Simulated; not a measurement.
Species: hydrogen peroxide, H2O2 (charge 0, singlet). SMILES: OO

Atoms: O1, O2, H3, H4. Bonds: O1-O2, O1-H3, O2-H4.

Optimised bond lengths (Å) and angles (degrees) at several levels: HF/def2-TZVP with the program; SVWN5/def2-TZVP with the program; r2SCAN/def2-TZVP with the program; B3LYP-D3(BJ)/def2-TZVP with the program; MP2/def2-TZVP with the program.

| coordinate | HF/def2-TZVP | SVWN5/def2-TZVP | r2SCAN/def2-TZVP | B3LYP-D3(BJ)/def2-TZVP | MP2/def2-TZVP |
|---|---|---|---|---|---|
| O1-O2 | 1.386 | 1.431 | [?] | 1.450 | 1.451 |
| O1-H3 | 0.944 | 0.979 | 0.968 | 0.968 | 0.969 |
| O2-O1-H3 | 102.9 | 100.8 | [?] | 100.5 | 99.4 |

Some entries are withheld; supply them.


- O1-O2, r2SCAN/def2-TZVP: 1.455
- O2-O1-H3, r2SCAN/def2-TZVP: 99.9
